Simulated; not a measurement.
Program: an electronic-structure code.

The input (input.yaml):

```yaml
crystal:
  periodic: [false, false, false]
  atoms:
    - { symbol: Al, position_ang: [0.0, 0.0, 0.0] }
    - { symbol: F, position_ang: [0.0, 0.0, 1.94] }
    - { symbol: H, position_ang: [1.351, 0.0, -0.78] }
    - { symbol: H, position_ang: [-1.351, 0.0, -0.78] }
    - { symbol: Cl, position_ang: [0.0, 0.0, 3.74] }
magnetization:
  spin_polarized: true
  initial_magnetization: 1
basis:
  gaussian: { orbitals: def2-SVP }
hamiltonian:
  xc: hf
neb:
  order_check: false
  images: 7
  f_tol: 0.03
  max_iterations: 8
  final_atoms:
    - { symbol: Al, position_ang: [0.0, 0.0, 0.0] }
    - { symbol: F, position_ang: [0.0, 0.0, 1.94] }
    - { symbol: H, position_ang: [1.351, 0.0, -0.78] }
    - { symbol: H, position_ang: [-1.351, 0.0, -0.78] }
    - { symbol: Cl, position_ang: [0.0, 0.0, 3.74] }
  initial_path: idpp
  optimiser: quickmin
```

Launched with:

```bash
$ dft run input.yaml --threads 1 --pin off --max-ram 2048MiB --backend cpu --events-out ev --progress --plain --runs-dir out
```

Task: Does this input run?

Result: The input was rejected before any iteration.

```
Error: YAML parse error: error: line 28 column 14: unknown variant `quickmin`, expected one of quadratic_models, fire, lbfgs
  --> <input>:28:14
   |
26 |     - { symbol: Cl, position_ang: [0.0, 0.0, 3.74] }
27 |   initial_path: idpp
28 |   optimiser: quickmin
   |              ^ unknown variant `quickmin`, expected one of quadratic_models, fire, lbfgs
```

Timing: the run behind this (5 atoms in its input) lasted 0.02 s of wall time on one thread of Arm Neoverse V1. The host was shared, so the time is rough. The program was a development build.
